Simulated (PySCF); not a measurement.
Lewis adducts of In(H)3. Gas-phase values, no solvent. One relaxed conformer stands for each flexible species; it need not be the lowest. Strings in code marks are SMILES.

These are PBE0-D4/def2-TZVP // PBE0-D4/def2-SVP run with PySCF values and carry that method's errors. All candidates: neutral, multiplicity 1. Delta-SCF ions had no search for a lower state. Excitations are Tamm–Dancoff values on a coarser integration grid. The basis has no diffuse functions, so Rydberg states are missing or too high.

```yaml
vertical ionisation energy (Delta-SCF): 9.79 eV
HOMO–LUMO gap: 6.60 eV
T1 excitation (TDA): 5.09 eV
```

Task: Say which member has these values.
(A) [In(H)3(H2S)]
(B) [In(H)3(N(CH3)3)]
(C) `CSC`
(D) [In(H)3(H2O)]

Result: D, [In(H)3(H2O)]. The others give [In(H)3(N(CH3)3)]: 9.42 eV, 7.24 eV, 5.59 eV; `CSC`: 8.58 eV, 7.24 eV, 4.93 eV; [In(H)3(H2S)]: 9.77 eV, 6.90 eV, 5.28 eV
